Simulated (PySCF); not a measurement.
# CH3B (SMILES B[CH]) at FCI/STO-3G

What is the energy change on altering one bond length of CH3B at FCI/STO-3G? The job is set up through a Python script.

The calculation is run with PySCF 2.14.0.

8 further runs of the same task are left out: 8 set aside as unsound or not needed.

### Step 1. Starting point

CH3B: 5 atoms, total charge 0, spin state triplet. SMILES: `B[CH]`. The coordinates come from a GFN2-xTB relaxation.

Bond lengths: B1–C2 1.463 Å, B1–H3 1.182 Å, B1–H4 1.174 Å, C2–H5 1.068 Å. Angles: B1–C2–H5 150.8°, C2–B1–H3 120.4°, C2–B1–H4 121.9°, H3–B1–H4 117.7°.

### Step 2. The energy at FCI/STO-3G

calc.py

```python
from pyscf import gto, scf, mcscf

mol = gto.M(
    atom='''
B     -0.666034    -0.758536    -0.134851
C      0.959112     1.473136    -0.268284
H     -0.583075    -2.113186     1.638052
H     -2.087429    -1.271294    -1.760034
H      2.377427     2.669900     0.525117
''',
    max_memory=1860,
    basis='sto-3g',
    spin=2,
    verbose=3,
    unit='bohr',
)

mf = scf.ROHF(mol)
mf.conv_tol = 1e-10
mf.kernel()
if not mf.converged:
    mf = mf.newton().run(mf.mo_coeff, mf.mo_occ)

cas = mcscf.CASCI(mf, mf.mo_coeff.shape[-1] - 2, (mol.nelec[0] - 2, mol.nelec[1] - 2))  # full CI above the frozen core
cas.fix_spin_(ss=2.0)
cas.kernel()
e_tot = cas.e_tot
print('E = %.10f Eh' % e_tot)
```

Launch:

```sh
OMP_NUM_THREADS=1 python calc.py
```

What it wrote:

```text
converged SCF energy = -63.3900698713403
CASCI E = -63.4782136427576  E(CI) = -21.8655035658713  S^2 = 2.0000000
E = -63.4782136428 Eh
```

Run time: 2.4 s. Hardware: 1 thread of Arm Neoverse V2, shared host; peak memory 0.15 GiB.

### Step 3. The distorted shape, same level

input.xyz

```xyz
5
CH3B
B      0.249314    -0.184318     0.616680
C      1.109304     0.996632     0.546070
H      0.293214    -0.901168     1.554860
H     -1.104620    -0.672740    -0.931370
H      1.859844     1.629932     0.965920
```

job.py

```python
from pyscf import gto, scf, mcscf

mol = gto.Mole()
mol.atom = 'input.xyz'
mol.max_memory = 1860
mol.basis = 'sto-3g'
mol.spin = 2
mol.verbose = 4
mol.build()

mf = scf.ROHF(mol)
mf.conv_tol = 1e-10
mf.kernel()
if not mf.converged:
    mf = mf.newton().run(mf.mo_coeff, mf.mo_occ)

cas = mcscf.CASCI(mf, mf.mo_coeff.shape[-1] - 2, (mol.nelec[0] - 2, mol.nelec[1] - 2))  # full CI above the frozen core
cas.fix_spin_(ss=2.0)
cas.kernel()
etot = cas.e_tot
print('E = %.10f Eh' % etot)
```

Launch:

```sh
OMP_NUM_THREADS=1 python job.py
```

What it wrote:

```text
PySCF version 2.14.0

[INPUT] num. atoms = 5
[INPUT] num. electrons = 14
[INPUT] charge = 0
[INPUT] spin (= nelec alpha-beta = 2S) = 2
[INPUT] symmetry False subgroup None
[INPUT] Mole.unit = angstrom
[INPUT] Symbol           X                Y                Z      unit          X                Y                Z       unit  Magmom
[INPUT]  1 B      0.249314000000  -0.184318000000   0.616680000000 AA    0.471135179020  -0.348310539828   1.165356306497 Bohr   0.0
[INPUT]  2 C      1.109304000000   0.996632000000   0.546070000000 AA    2.096280748885   1.883361526978   1.031922744841 Bohr   0.0
[INPUT]  3 H      0.293214000000  -0.901168000000   1.554860000000 AA    0.554094155888  -1.702960712222   2.938259562041 Bohr   0.0
[INPUT]  4 H     -1.104620000000  -0.672740000000  -0.931370000000 AA   -2.087429271717  -1.271294353040  -1.760034220636 Bohr   0.0
[INPUT]  5 H      1.859844000000   1.629932000000   0.965920000000 AA    3.514595794416   3.080125081665   1.825324258240 Bohr   0.0

nuclear repulsion = 21.274450830289
number of shells = 9
number of NR pGTOs = 39
number of NR cGTOs = 13
basis = sto-3g
ecp = {}

******** <class 'pyscf.scf.rohf.ROHF'> ********
method = ROHF
initial guess = minao
damping factor = 0
level_shift factor = 0
DIIS = <class 'pyscf.scf.diis.CDIIS'>
diis_start_cycle = 1
diis_space = 8
diis_damp = 0
SCF conv_tol = 1e-10
SCF conv_tol_grad = None
SCF max_cycles = 50
direct_scf = True
direct_scf_tol = 1e-13
num. doubly occ = 6  num. singly occ = 2
Set gradient conv threshold to 1e-05
init E= -62.9735493759354
  HOMO = -0.0291606564950492  LUMO = 0.155391681888352  gap/eV = 5.02192
cycle= 1 E= -63.1081990087393  delta_E= -0.135  |g|= 0.246  |ddm|= 1.87
  HOMO = -0.0940648025553171  LUMO = 0.284820205386835  gap/eV = 10.30999
cycle= 2 E= -63.1605527272957  delta_E= -0.0524  |g|= 0.115  |ddm|= 0.56
  HOMO = -0.0127890367717398  LUMO = 0.26073763307237  gap/eV = 7.44304
cycle= 3 E= -63.1762688971415  delta_E= -0.0157  |g|= 0.058  |ddm|= 0.301
  HOMO = -0.0422945655968127  LUMO = 0.269816503039224  gap/eV = 8.49297
cycle= 4 E= -63.1811676710886  delta_E= -0.0049  |g|= 0.0205  |ddm|= 0.173
  HOMO = -0.0394943384260551  LUMO = 0.263001086211748  gap/eV = 8.23132
cycle= 5 E= -63.1815135710299  delta_E= -0.000346  |g|= 0.00651  |ddm|= 0.038
  HOMO = -0.0382349231739497  LUMO = 0.26085856269163  gap/eV = 8.13875
cycle= 6 E= -63.1815653108508  delta_E= -5.17e-05  |g|= 0.00347  |ddm|= 0.0192
  HOMO = -0.0377202638897925  LUMO = 0.260571756517504  gap/eV = 8.11694
cycle= 7 E= -63.1815771880804  delta_E= -1.19e-05  |g|= 0.000837  |ddm|= 0.00974
  HOMO = -0.0374879485918153  LUMO = 0.260415926059231  gap/eV = 8.10638
cycle= 8 E= -63.1815778266978  delta_E= -6.39e-07  |g|= 0.000141  |ddm|= 0.00221
  HOMO = -0.0374800281576343  LUMO = 0.260404738076452  gap/eV = 8.10586
cycle= 9 E= -63.1815778507797  delta_E= -2.41e-08  |g|= 2.71e-05  |ddm|= 0.000357
  HOMO = -0.0374744700831878  LUMO = 0.260412753856148  gap/eV = 8.10592
cycle= 10 E= -63.1815778517606  delta_E= -9.81e-10  |g|= 7.28e-06  |ddm|= 8.02e-05
  HOMO = -0.037476382214943  LUMO = 0.260412592975226  gap/eV = 8.10597
cycle= 11 E= -63.1815778518318  delta_E= -7.12e-11  |g|= 1.6e-06  |ddm|= 1.81e-05
  HOMO = -0.0374769750506804  LUMO = 0.26041265521859  gap/eV = 8.10599
Extra cycle  E= -63.1815778518343  delta_E= -2.46e-12  |g|= 7.02e-07  |ddm|= 3.98e-06
converged SCF energy = -63.1815778518343

******** <class 'pyscf.mcscf.casci.CASCI'> ********
CAS (6e+4e, 11o), ncore = 2, nvir = 0
natorb = False
canonicalization = True
sorting_mo_energy = False
******** <class 'pyscf.fci.addons.SpinPenaltyFCISolver'> ********
max. cycles = 200
conv_tol = 1e-08
davidson only = True
linear dependence = 1e-12
level shift = 0.001
max iter space = 12
nroots = 1
pspace_size = 400
spin = None
Density matrix diagonal elements [1.97514079 1.97261555 1.9713193  1.71315864 0.98414776 1.02568385
 0.26542766 0.02499164 0.03053448 0.02108394 0.0158964 ]
CASCI converged
CASCI E = -63.3394266395554  E(CI) = -20.7740996782742  S^2 = 2.0000000
E = -63.3394266396 Eh
```

It took 3.6 s on 1 thread of Arm Neoverse V2, shared host; peak memory 0.15 GiB.

### Step 4. Results

At FCI/STO-3G, 2 core orbitals frozen:

| quantity | value |
| --- | --- |
| first shape: total energy | -63.47821 Eh |
| first shape: dipole moment (Hartree–Fock density) | 0.86 D |
| first shape: correlation energy (2 core orbitals frozen) | -88.1 mEh |
| distorted shape: total energy | -63.33943 Eh |
| distorted shape: dipole moment (Hartree–Fock density) | 1.72 D |
| distorted shape: correlation energy (2 core orbitals frozen) | -157.8 mEh |
| energy change with the B1–H4 bond stretched from 1.174 to 2.114 Å | 3.777 eV |

What this shows: With the B1–H4 bond stretched from 1.174 to 2.114 Å the energy rises by 3.78 eV (364 kJ/mol). The first shape isn't relaxed at this level, so the change isn't measured from a minimum. The minimal basis adds a large error of its own. Mulliken charges (first shape) of the mean-field density run from -0.13 on C2 to +0.20 on B1; they depend strongly on the basis.
